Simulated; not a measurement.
Diatomic SiH, multiplicity 4 (not the ground state: that is measured with 2S+1 = 2).

Constants: fifth-degree fit in 1/R to seven points, most abundant isotopes. Runs in def2 and cc sets follow the lowest solution found near the PBE0 minimum.

Frozen-core correlation.

Run with an electronic-structure code (Gaussian orbitals).

| level | r_e (Å) | ω_e (cm⁻¹) | ω_e x_e (cm⁻¹) | dipole (D) |
|---|---|---|---|---|
| PBE/def2-TZVPP | 1.513 | ? | 56 | 0.06 |
| PBE0/def2-TZVPP | 1.500 | 2055 | 56 | 0.01 |
| wB97X-V/def2-TZVPP | 1.500 | 2053 | 58 | 0.02 |
| CCSD/def2-TZVPP | 1.493 | 2084 | 58 | - |
| CCSD(T)/def2-TZVPP | ? | ? | 57 | - |

### Question
Complete the blanks.

### Answer

- CCSD(T)/def2-TZVPP, r_e (Å): 1.497
- CCSD(T)/def2-TZVPP, ω_e (cm⁻¹): 2061
- PBE/def2-TZVPP, ω_e (cm⁻¹): 1977

The program is a first-principles code.
